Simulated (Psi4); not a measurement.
**M06-2X/6-31G(d) (spherical functions) run of C2F4 (tetrafluoroethylene)**

What is the vertical singlet–triplet gap of C2F4 (tetrafluoroethylene) at M06-2X/6-31G* (spherical functions)? 

The calculation is run with Psi4 1.11.

**1. The molecule**

C2F4: 6 atoms, total charge 0, spin state singlet. SMILES: `FC(F)=C(F)F`. Geometry: relaxed at PBE0-D4/def2-TZVP.

Bond lengths: F1–C2 1.310 Å, C2–F3 1.310 Å, C2–C4 1.320 Å, C4–F5 1.310 Å, C4–F6 1.310 Å. Angles: F1–C2–F3 113.3°, F1–C2–C4 123.4°, F3–C2–C4 123.4°, C2–C4–F5 123.4°, C2–C4–F6 123.4°, F5–C4–F6 113.3°.

**2. A single-point energy at M06-2X/6-31G(d) (spherical functions)**

Input file calc.inp:

```
memory 1600 MB

molecule {
  F      1.169200    -1.134500    -0.708000
  C      0.202500    -0.640200     0.025700
  F     -0.337500    -1.520600     0.832300
  C     -0.188400     0.618800    -0.041100
  F      0.351500     1.499300    -0.847600
  F     -1.155200     1.113100     0.692600
  symmetry c1
}

set {
  puream               true
  e_convergence        1e-09
  d_convergence        1e-08
  scf_type             pk
  dft_radial_points    99
  dft_spherical_points 590
}

e, wfn = energy('m06-2x/6-31G*', return_wfn=True)
oeprop(wfn, 'LOWDIN_CHARGES', 'DIPOLE', 'MULLIKEN_CHARGES', title='M06-2X')
print_variables()
```

Started as:

```
$ psi4 -n 1 calc.inp calc.out
```

calc.out:

```text
[...]
  Running in c1 symmetry.
[...]
  Nuclear repulsion =  245.555220689731556
[...]
  Multiplicity = 1
[...]
  Nalpha       = 24
  Nbeta        = 24
[...]
    Number of basis functions: 84
[...]
   @RKS iter   1:  -475.29596867970696   -1.79043e-01   4.17038e-03 DIIS/ADIIS
[...]
   @RKS iter  10:  -475.33769740694675   -1.81899e-12   4.07820e-09 DIIS
[...]
    Orbital Energies [Eh]
    ---------------------
    Doubly Occupied:
       1A    -25.304662     2A    -25.304615     3A    -25.304601
       4A    -25.304581     5A    -10.730041     6A    -10.728971
       7A     -1.455014     8A     -1.439713     9A     -1.393469
      10A     -1.382202    11A     -0.908956    12A     -0.760822
      13A     -0.713156    14A     -0.702637    15A     -0.655912
      16A     -0.652800    17A     -0.611985    18A     -0.583862
      19A     -0.558945    20A     -0.553288    21A     -0.544829
      22A     -0.529292    23A     -0.526667    24A     -0.313588
[...]
  @RKS Final Energy:  -475.33769740694675
   => Energetics <=
    Nuclear Repulsion Energy =            245.5552206897315557
    One-Electron Energy =               -1146.9177009035693118
    Two-Electron Energy =                 451.2689542779792191
    DFT Exchange-Correlation Energy =     -25.2441714710882010
    Empirical Dispersion Energy =           0.0000000000000000
    VV10 Nonlocal Energy =                  0.0000000000000000
    Total Energy =                       -475.3376974069467451
[...]
 Multipole Moments:
 ------------------------------------------------------------------------------------
     Multipole            Electronic (a.u.)      Nuclear  (a.u.)        Total (a.u.)
 ------------------------------------------------------------------------------------
 L = 1.  Multiply by 2.5417464519 to convert [e a0] to [Debye]
 Dipole X            :          0.0001236            0.0000453            0.0001689
 Dipole Y            :         -0.0000588           -0.0000226           -0.0000814
 Dipole Z            :         -0.0000994           -0.0000226           -0.0001220
 Magnitude           :                                                    0.0002237
[...]
  Mulliken Charges: (a.u.)
   Center  Symbol    Alpha    Beta     Spin     Total
       1     F     4.63884  4.63884  0.00000 -0.27769
       2     C     2.72228  2.72228  0.00000  0.55543
       3     F     4.63886  4.63886  0.00000 -0.27773
       4     C     2.72229  2.72229  0.00000  0.55542
       5     F     4.63885  4.63885  0.00000 -0.27770
       6     F     4.63887  4.63887  0.00000 -0.27774
   Total alpha = 24.00000, Total beta = 24.00000, Total charge =  0.00000
  Lowdin Charges: (a.u.)
   Center  Symbol    Alpha    Beta     Spin     Total
[...]
```

Wall time 14 s (1 thread of Intel Xeon 6975P-C (Granite Rapids), shared host); peak memory 0.87 GiB.

**3. The triplet: energy and forces at UM06-2X/6-31G(d) (spherical functions)**

Input file c2f4.xyz:

```xyz
6
C2F4
F      1.169200    -1.134500    -0.708000
C      0.202500    -0.640200     0.025700
F     -0.337500    -1.520600     0.832300
C     -0.188400     0.618800    -0.041100
F      0.351500     1.499300    -0.847600
F     -1.155200     1.113100     0.692600
```

Input file c2f4.py:

```python
import psi4

psi4.set_memory(1600000000)
psi4.set_num_threads(1)
psi4.core.set_output_file('c2f4.out', False)

with open('c2f4.xyz') as f:
    atoms = ''.join(f.readlines()[2:])
geom = psi4.geometry('0 3\n' + atoms + 'symmetry c1\nno_reorient\nno_com')

psi4.set_options({
    'basis': '6-31G*',
    'reference': 'uks',
    'puream': True,
    'e_convergence': 1e-09,
    'd_convergence': 1e-08,
    'scf_type': 'pk',
    'dft_radial_points': 99,
    'dft_spherical_points': 590,
    'maxiter': 100,
})

result, w = psi4.gradient('M06-2X', return_wfn=True)
psi4.oeprop(w, 'MULLIKEN_CHARGES', 'LOWDIN_CHARGES', 'MAYER_INDICES', title='M06-2X')
print('gradient / Eh bohr^-1')
print(result.np.round(6))
print(f'energy = {w.energy():.10f} Eh')
for k, v in sorted(psi4.core.scalar_variables().items()):
    print(f'{k:45s} {v:18.10f}')
```

Started as:

```
$ python c2f4.py
```

c2f4.out, shortened:

```text
[...]
  Running in c1 symmetry.
[...]
  Nuclear repulsion =  245.555220689731556
[...]
  Multiplicity = 3
[...]
  Nalpha       = 25
  Nbeta        = 23
[...]
    Number of basis functions: 84
[...]
   @UKS iter   1:  -475.11995481725370   -3.02948e-03   3.51305e-03 DIIS/ADIIS
[...]
   @UKS iter  13:  -475.15375195910701   -5.43992e-11   6.16615e-09 DIIS
[...]
   @S^2 Observed:                2.006938235E+00
[...]
  @UKS Final Energy:  -475.15375195910701
   => Energetics <=
    Nuclear Repulsion Energy =            245.5552206897315557
    One-Electron Energy =               -1146.9382782451443745
    Two-Electron Energy =                 451.4858694958905403
    DFT Exchange-Correlation Energy =     -25.2565638995847124
    Empirical Dispersion Energy =           0.0000000000000000
    VV10 Nonlocal Energy =                  0.0000000000000000
    Total Energy =                       -475.1537519591070122
[...]
 Multipole Moments:
 ------------------------------------------------------------------------------------
     Multipole            Electronic (a.u.)      Nuclear  (a.u.)        Total (a.u.)
 ------------------------------------------------------------------------------------
 L = 1.  Multiply by 2.5417464519 to convert [e a0] to [Debye]
 Dipole X            :         -0.6359254            0.6360818            0.0001564
 Dipole Y            :          0.9687846           -0.9688626           -0.0000780
 Dipole Z            :          0.6966059           -0.6967420           -0.0001361
 Magnitude           :                                                    0.0002215
[...]
  -Total Gradient:
     Atom            X                  Y                   Z
    ------   -----------------  -----------------  -----------------
       1       -0.009782965413    -0.005518790509     0.011055101785
       2       -0.067525287241     0.217501094293    -0.011589150163
       3        0.011504971860    -0.000097015647    -0.010713742278
       4        0.067591532937    -0.217526564612     0.011526340741
       5       -0.011535378950     0.000082704656     0.010733305352
       6        0.009747073986     0.005558498240    -0.011011795268
[...]
  Mulliken Charges: (a.u.)
   Center  Symbol    Alpha    Beta     Spin     Total
       1     F     4.66347  4.60536  0.05811 -0.26883
       2     C     3.17304  2.28924  0.88380  0.53772
       3     F     4.66348  4.60539  0.05809 -0.26887
[...]
```

Standard output:

```text
gradient / Eh bohr^-1
[[-9.78300e-03 -5.51900e-03  1.10550e-02]
 [-6.75250e-02  2.17501e-01 -1.15890e-02]
 [ 1.15050e-02 -9.70000e-05 -1.07140e-02]
 [ 6.75920e-02 -2.17527e-01  1.15260e-02]
 [-1.15350e-02  8.30000e-05  1.07330e-02]
 [ 9.74700e-03  5.55800e-03 -1.10120e-02]]
energy = -475.1537519591 Eh
CURRENT ENERGY                                   -475.1537519591
CURRENT REFERENCE ENERGY                         -475.1537519591
DD SOLVATION ENERGY                                 0.0000000000
DFT FUNCTIONAL TOTAL ENERGY                      -475.1537519591
DFT TOTAL ENERGY                                 -475.1537519591
DFT VV10 ENERGY                                     0.0000000000
DFT XC ENERGY                                     -25.2565638996
GRID ELECTRONS ALPHA                               24.9999999034
GRID ELECTRONS BETA                                22.9999998911
GRID ELECTRONS TOTAL                               47.9999997945
NUCLEAR REPULSION ENERGY                          245.5552206897
ONE-ELECTRON ENERGY                             -1146.9382782451
PCM POLARIZATION ENERGY                             0.0000000000
PE ENERGY                                           0.0000000000
SCF ITERATION ENERGY                             -475.1537519591
SCF ITERATIONS                                     13.0000000000
SCF TOTAL ENERGY                                 -475.1537519591
TWO-ELECTRON ENERGY                               451.4858694959
XC GRID RADIAL POINTS                              99.0000000000
XC GRID SPHERICAL POINTS                          590.0000000000
XC GRID TOTAL POINTS                           331355.0000000000
```

Wall time 29 s (1 thread of Intel Xeon 6975P-C (Granite Rapids), shared host); peak memory 0.87 GiB.

**4. Results**

Level: M06-2X/6-31G* (spherical functions).

| quantity | value |
| --- | --- |
| singlet: total energy | -475.33770 Eh |
| singlet: dipole moment | 0.00 D |
| singlet: HOMO energy | -8.53 eV |
| singlet: LUMO energy | 2.24 eV |
| singlet: HOMO–LUMO gap | 10.78 eV |
| triplet: total energy | -475.15375 Eh |
| triplet: dipole moment | 0.00 D |
| triplet: HOMO energy (highest over α and β) | -3.63 eV |
| triplet: LUMO energy (lowest over α and β) | -2.49 eV |
| triplet: ⟨S²⟩ | 2.007 |
| triplet: largest force on an atom | 11.728 eV/Å |
| vertical energy of the triplet above the singlet | 5.005 eV |

In words: At this shape the triplet lies 5.01 eV (483 kJ/mol) above the singlet.
